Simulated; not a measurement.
**NH₄+ (SMILES [NH4+]): energies and forces away from the minimum**

The task here is to estimate one member of a computed series from the others.

Program: an electronic-structure code, Gaussian basis. Level of theory: single points with forces in def2-TZVPP. These are calculated values, not measurements.

Levels: PBE-D4, r2SCAN-D4, PBE0-D4, wB97M-V, Hartree-Fock, MP2, CCSD, CCSD(T). Each coordinate is moved by a Gaussian draw of the width named (0.7 of it for atoms other than hydrogen): 0.02, 0.09, 0.09, 0.06 Å.

Cores are frozen in the correlated methods.

6 further runs of the same task are left out: 6 set aside as unsound or not needed.

### Where the work starts

5 atoms, charge 1, spin multiplicity 1.

Atoms are counted from 1 here; the program's logs count them from 0.

Bond lengths: N1–H2 1.030 Å, N1–H3 1.029 Å, N1–H4 1.030 Å, N1–H5 1.030 Å. Angles: H2–N1–H3 109.5°, H2–N1–H4 109.4°, H2–N1–H5 109.5°, H3–N1–H4 109.5°, H3–N1–H5 109.4°, H4–N1–H5 109.5°.

As a file:

```
N     0.00008    0.00005   -0.00001
H     0.45587   -0.45072    0.80565
H    -0.97790    0.21754    0.23655
H     0.02408   -0.63735   -0.80822
H     0.49788    0.87048   -0.23397
```

The first run:

Contents of relax/in.yaml:

```yaml
crystal:
  periodic: [false, false, false]
  atoms:
    - {symbol: N, position_ang: [0.000080, 0.000050, -0.000010]}
    - {symbol: H, position_ang: [0.455870, -0.450720, 0.805650]}
    - {symbol: H, position_ang: [-0.977900, 0.217540, 0.236550]}
    - {symbol: H, position_ang: [0.024080, -0.637350, -0.808220]}
    - {symbol: H, position_ang: [0.497880, 0.870480, -0.233970]}
basis:
  gaussian: {orbitals: def2-TZVP}
total_charge: 1
hamiltonian: {xc: pbe0, dispersion: d4}
relax: {f_tol: 0.005, max_steps: 200}
```

The command line of these runs was not kept.

Steps of the session up to this table: Relaxation at PBE0-D4; Reference energies at the minimum; Structure 1, width 0.02 Å; Structure 2, width 0.09 Å; Structure 3, width 0.09 Å; Structure 4, width 0.06 Å.

One table of the session follows, with a row left open; its other results are not shown here.

```
   method  RMS force component (eV/Å)  angle to CCSD(T) forces (°)
   PBE-D4                       1.927                          5.6
r2SCAN-D4                           ?                            ?
  PBE0-D4                       1.907                          0.4
  wB97M-V                       1.894                          0.4
  CCSD(T)                       1.899                    reference
```

**Question.** Estimate the row for r2SCAN-D4.

The run gave: RMS force component (eV/Å): 1.887; angle to CCSD(T) forces (°): 0.3. In the column «RMS force component (eV/Å)» it is the lowest.

Timing: 57 timed runs behind this (inputs of 5 atoms) needed 0.3 to 3.5 s of wall time each (median 0.8 s), on 2 threads (processor not recorded). For example: PBE-D4/def2-TZVPP (11 runs), 0.3 to 0.45 s each; PBE0-D4/def2-TZVPP (11 runs), 0.3 to 0.7 s each; r2SCAN-D4/def2-TZVPP (11 runs), 0.65 to 0.85 s each; PBE0-D4/def2-TZVP relaxation, 1.1 s; wB97M-V/def2-TZVPP (11 runs), 1.1 to 1.6 s each; CCSD(T)/def2-TZVPP (11 runs), 0.7 to 3.5 s each. The times give a sense of scale, and aren't a controlled comparison. The program was a development build.
